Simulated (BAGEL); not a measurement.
# CH3Cl (chloromethane) at RI-MP2/def2-TZVPP (density fitting with qzvpp-jkfit)

Aim: the energy change on altering one bond length of CH3Cl (chloromethane) at RI-MP2/def2-TZVPP (density fitting with qzvpp-jkfit), from 2 runs. 

The calculation is run with BAGEL 1.2.2.

## Step 1: The structure to begin with

The species is CH3Cl (5 atoms), typed as a singlet with charge 0. SMILES: `CCl`. Geometry: relaxed at PBE0-D4/def2-TZVP.

Bond lengths: C1–Cl2 1.773 Å, C1–H3 1.087 Å, C1–H4 1.088 Å, C1–H5 1.088 Å. Angles: Cl2–C1–H3 108.7°, Cl2–C1–H4 108.7°, Cl2–C1–H5 108.6°, H3–C1–H4 110.3°, H3–C1–H5 110.3°, H4–C1–H5 110.3°.

## Step 2: A single-point energy at RI-MP2/def2-TZVPP (density fitting with qzvpp-jkfit)

calc.json reads:

```json
{ "bagel": [

{
  "title": "molecule",
  "basis": "tzvpp",
  "df_basis": "qzvpp-jkfit",
  "angstrom": true,
  "geometry": [
    { "atom": "C", "xyz": [   -0.120900,    0.010000,    0.051300 ] },
    { "atom": "Cl", "xyz": [    1.469400,   -0.290800,   -0.672500 ] },
    { "atom": "H", "xyz": [   -0.284800,   -0.715400,    0.844700 ] },
    { "atom": "H", "xyz": [   -0.880000,   -0.097100,   -0.720100 ] },
    { "atom": "H", "xyz": [   -0.133800,    1.019700,    0.455100 ] }
  ]
},
{ "title": "hf" },
{ "title": "mp2", "ncore": 6 }

]}
```

The run is started by

```
BAGEL_NUM_THREADS=1 BAGEL calc.json > calc.out
```

The program printed:

```text
* using 1 threads per process

  ===============================================================
  ===============================================================

  *** Geometry ***

  { "atom" : "C", "xyz" : [     -0.228468,      0.018897,      0.096943 ] },
  { "atom" : "Cl", "xyz" : [      2.776764,     -0.549532,     -1.270841 ] },
  { "atom" : "H", "xyz" : [     -0.538194,     -1.351910,      1.596252 ] },
  { "atom" : "H", "xyz" : [     -1.662959,     -0.183492,     -1.360792 ] },
  { "atom" : "H", "xyz" : [     -0.252845,      1.926954,      0.860014 ] },

  Number of auxiliary basis functions:      257

  Since a DF basis is specified, we compute 2- and 3-index integrals:
    o Being stored without compression. Storage requirement is 0.027 GB

  Number of basis functions:      115
  Number of electrons      :       26

    * METHOD: MOLECULE                             0.09

  *** RHF ***

  === Nuclear Repulsion ===
    51.5382871537

      * DIIS with orbital gradients will be used.

  === RHF iteration (tzvpp) ===
      0       -499.09127183          0.01169037           0.02
      1       -499.13496669          0.00384962           0.02
      2       -499.14020149          0.00137481           0.02
      3       -499.14087702          0.00024968           0.02
      4       -499.14090995          0.00005764           0.02
      5       -499.14091261          0.00001500           0.02
      6       -499.14091280          0.00000559           0.02
      7       -499.14091283          0.00000180           0.02
      8       -499.14091283          0.00000051           0.02
      9       -499.14091283          0.00000015           0.02
     10       -499.14091283          0.00000004           0.02
     11       -499.14091283          0.00000001           0.02
     12       -499.14091283          0.00000000           0.02
    * SCF iteration converged.

    * Permanent dipole moment:
           (    0.734906,    -0.139017,    -0.334478) a.u.

    * METHOD: HF                                   0.37

  *** RHF ***

  === Nuclear Repulsion ===
    51.5382871537

      * DIIS with orbital gradients will be used.

  === RHF iteration (tzvpp) ===
      0       -499.14091283          0.00000000           0.02
    * SCF iteration converged.

    * Permanent dipole moment:
           (    0.734906,    -0.139017,    -0.334478) a.u.

  === DF-MP2 calculation ===

    * freezing 6 orbitals
    * 3-index integral transformation done
    * assembly done

      MP2 correlation energy:   -0.3725434253      0.01

      MP2 total energy:       -499.5134562588

    * METHOD: MP2                                  0.07

  ===============================================================
```

Run time: 0.64 s. Hardware: 1 thread of Arm Neoverse V2, shared host.

## Step 3: The distorted shape

input.json reads:

```json
{ "bagel" : [

{
  "title" : "molecule",
  "basis" : "tzvpp",
  "df_basis" : "qzvpp-jkfit",
  "angstrom" : true,
  "geometry" : [
    { "atom" : "C", "xyz" : [      -0.038947,       0.372715,      -0.345416 ] },
    { "atom" : "Cl", "xyz" : [       1.551353,       0.071915,      -1.069216 ] },
    { "atom" : "H", "xyz" : [      -0.284800,      -0.715400,       0.844700 ] },
    { "atom" : "H", "xyz" : [      -0.798047,       0.265615,      -1.116816 ] },
    { "atom" : "H", "xyz" : [      -0.051847,       1.382415,       0.058384 ] }
  ]
},

{ "title" : "hf" },

{ "title" : "mp2", "ncore" : 6 }

]}
```

The run is started by

```
BAGEL_NUM_THREADS=1 BAGEL input.json > input.out
```

The program printed:

```text
* using 1 threads per process

  ===============================================================
  ===============================================================

  *** Geometry ***

  { "atom" : "C", "xyz" : [     -0.073599,      0.704329,     -0.652742 ] },
  { "atom" : "Cl", "xyz" : [      2.931632,      0.135900,     -2.020525 ] },
  { "atom" : "H", "xyz" : [     -0.538194,     -1.351910,      1.596252 ] },
  { "atom" : "H", "xyz" : [     -1.508090,      0.501940,     -2.110476 ] },
  { "atom" : "H", "xyz" : [     -0.097977,      2.612386,      0.110330 ] },

  Number of auxiliary basis functions:      257

  Since a DF basis is specified, we compute 2- and 3-index integrals:
    o Being stored without compression. Storage requirement is 0.027 GB

  Number of basis functions:      115
  Number of electrons      :       26

    * METHOD: MOLECULE                             0.08

  *** RHF ***

  === Nuclear Repulsion ===
    49.8780943074

      * DIIS with orbital gradients will be used.

  === RHF iteration (tzvpp) ===
      0       -499.00110253          0.01014229           0.02
      1       -499.04626354          0.00392461           0.02
      2       -499.05264197          0.00142976           0.02
      3       -499.05364078          0.00033848           0.02
      4       -499.05371585          0.00009011           0.02
      5       -499.05372643          0.00002922           0.02
      6       -499.05372742          0.00000888           0.02
      7       -499.05372751          0.00000237           0.02
      8       -499.05372751          0.00000096           0.02
      9       -499.05372751          0.00000029           0.02
     10       -499.05372751          0.00000011           0.02
     11       -499.05372751          0.00000003           0.02
     12       -499.05372751          0.00000001           0.02
     13       -499.05372751          0.00000000           0.02
    * SCF iteration converged.

    * Permanent dipole moment:
           (    0.605826,    -0.257287,    -0.140131) a.u.

    * METHOD: HF                                   0.39

  *** RHF ***

  === Nuclear Repulsion ===
    49.8780943074

      * DIIS with orbital gradients will be used.

  === RHF iteration (tzvpp) ===
      0       -499.05372751          0.00000000           0.02
    * SCF iteration converged.

    * Permanent dipole moment:
           (    0.605826,    -0.257287,    -0.140131) a.u.

  === DF-MP2 calculation ===

    * freezing 6 orbitals
    * 3-index integral transformation done
    * assembly done

      MP2 correlation energy:   -0.3801368955      0.01

      MP2 total energy:       -499.4338644086

    * METHOD: MP2                                  0.07

  ===============================================================
```

It took 0.68 s on 1 thread of Arm Neoverse V2, shared host.

## Step 4: Outcome

Level: RI-MP2/def2-TZVPP (density fitting with qzvpp-jkfit), 6 core orbitals frozen.

| quantity | value |
| --- | --- |
| first shape: total energy | -499.51346 Eh |
| first shape: correlation energy (6 core orbitals frozen) | -372.5 mEh |
| distorted shape: total energy | -499.43386 Eh |
| distorted shape: correlation energy (6 core orbitals frozen) | -380.1 mEh |
| energy change with the C1–H3 bond stretched from 1.087 to 1.631 Å | 2.166 eV |

**Reading.** One bond (distorted shape) is far stretched, which a spin-restricted single reference describes badly; perturbation theory on it can break down and give far too much correlation. With the C1–H3 bond stretched from 1.087 to 1.631 Å the energy rises by 2.17 eV (209 kJ/mol). The first shape isn't relaxed at this level, so the change isn't measured from a minimum. A restricted reference can't describe the breaking bond well at this length.
